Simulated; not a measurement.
## C2H3NO, SMILES CC([N])=O: vertical energies of changing the electron count, step by step

Program: the program's Python interface.

Run as a notebook:

```python
import dft as az
```

```python
def energy_of(molecule, charge=0, unpaired=0):
    calc = molecule.calculation().basis(gaussian='def2-SVPD').functional('pbe0')
    if charge:
        calc = calc.charge(charge)
    if unpaired:
        calc = calc.spin('collinear', total=unpaired)
    return calc.run(threads=1).report['free_energy_ev']
```

```python
geometry_ang = [
    ('C', (-0.6574, -0.1294, -0.0005)),
    ('C', (0.7974, 0.1998, -0.0253)),
    ('N', (1.7639, -0.821, 0.1978)),
    ('O', (1.1732, 1.3897, -0.1913)),
    ('H', (-1.0409, -0.0316, 1.0363)),
    ('H', (-0.8183, -1.17, -0.3525)),
    ('H', (-1.2179, 0.5625, -0.6643)),
]
geometry = az.Crystal.molecule()
for symbol, xyz in geometry_ang:
    geometry = geometry.atom(symbol, xyz)
```

```python
# delta-SCF style differences, no relaxation
parent = energy_of(geometry, 0, 2)
cation = energy_of(geometry, 1, 1)
print(f'E(N)   = {parent:.5f} eV')
print(f'E(N-1) = {cation:.5f} eV  (1 unpaired)')
print(f'vertical ionisation energy {cation - parent:.3f} eV')
anion = energy_of(geometry, -1, 1)
print(f'E(N+1) = {anion:.5f} eV  (1 unpaired)')
print(f'vertical electron affinity {parent - anion:.3f} eV' + ('' if anion < parent else ' (unbound in this basis)'))
print(f'fundamental gap IP - EA = {cation + anion - 2 * parent:.3f} eV')
```

    E(N)   = -5646.25400 eV
    E(N-1) = -5635.33476 eV  (1 unpaired)
    vertical ionisation energy 10.919 eV
    E(N+1) = -5648.42953 eV  (1 unpaired)
    vertical electron affinity 2.176 eV
    fundamental gap IP - EA = 8.744 eV

At this unrelaxed geometry removing an electron costs 10.92 eV and adding one releases 2.18 eV.

Total energies depend on the basis set; only differences at equal settings carry meaning. The geometry is a force-field or estimated start, not a minimum of this method, and the basis set is short of its limit. All parts are taken at fixed geometry, without zero-point energy. At an unrelaxed start these energies can be a whole eV from those at the minimum, and a small affinity can change sign. The run takes the species as open-shell (spin multiplicity 3), which needn't be its ground state. The expectation value of S² is noticeably off S(S+1) in at least one run, so that state is spin-contaminated. Only the spin states typed were run; another state of an ion can lie lower, by up to an eV or two. Hardware and time: 27 s on 1 thread of Arm Neoverse V2 (shared host), peak memory 0.36 GiB.
